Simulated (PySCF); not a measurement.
# A survey of ¹⁷O NMR shifts

- shielding tensors at PBE0/pcSseg-1 (GIAO)
- geometry from GFN2-xTB
- run in PySCF 2.14.0 with density-fitted response routines
- one conformer, averaged over atoms made equivalent by symmetry, fast rotation or ring inversion, no relativistic terms, gas phase

Shieldings were converted by a linear fit to measured shifts: ¹⁷O: δ = 266.70 − 0.911σ (rms 10.7 ppm, 155 shifts, 12.2 ppm with the 3 outliers that the fit left out vs liquid water, solution or neat liquid). A few per cent of atoms miss by over 2 rms, more outside the fitted compound classes.

(1) Give the ¹⁷O shifts of `Cc1ccc(C)c(C(=O)Cl)c1`.

(2) Order these by ¹⁷O shift, lowest first.
A. C=NCOC(F)(F)F
B. O=C1C=CC(=O)N1
C. Cc1ccc(C(=O)Cl)c(C)c1

Answers

(1) 
| compound | environment | δ (ppm) |
| --- | --- | --- |
| Cc1ccc(C)c(C(=O)Cl)c1 | carbonyl oxygen | 493.4 |

(2) A (73.4 ppm, ether oxygen), B (432.1 ppm, amide-type carbonyl oxygen), C (486.8 ppm, carbonyl oxygen).

In solution the two oxygens of a carboxylic acid give one averaged line by proton exchange, and hydrogen bonding shields acid and N–H amide carbonyl oxygens by tens of ppm; neither is in these numbers.

Time and hardware: 4 timed runs behind this (PBE0/pcSseg-1 NMR shielding; inputs of 10 to 20 atoms) took 8.7 to 91 s of wall time each, on one thread of Intel Xeon Platinum 8259CL (where recorded). Some hosts were shared with other jobs.
